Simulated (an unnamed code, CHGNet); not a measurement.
Elastic constant C66 (GPa) of solids drawn from the class of elemental solids other than molecular ones, at two levels: the machine-learned potential CHGNet 0.3.0 (trained on PBE and PBE+U data), and PBE in the unnamed code (PAW).

```csv
solid,CHGNet 0.3.0,PBE,shift (%)
hcp Lu,14.1,31.2,+121
hcp Hf,5.97,55.4,+828
hcp Zn,13.6,69.0,+407
hcp Os,42.0,255,+507
hcp Zr,6.94,39.2,+465
α-phase Ga,3.05,28.3,+828
hcp Mg,11.7,20.0,+71
hcp Tl,2.95,2.44,-17.3
hcp Y,5.92,26.0,+339
```

The shifts run from -17.3 % to +828 %, with a median of +407 %.

Of 9 rows, PBE is the larger in 8 and the smaller in 1.

The unnamed code's runs of these crystals have no spin polarisation.

Spin–orbit coupling is left out, also for the solids with elements from indium on (hcp Lu, hcp Hf, hcp Os, hcp Tl); its size isn't shown.

Each level is taken at its own relaxed cell. The unnamed code's density-functional and Hartree–Fock values are scalar-relativistic unless marked +SOC, with PAW data made under PBE.

The unnamed code is a quantum-chemistry and plane-wave program.
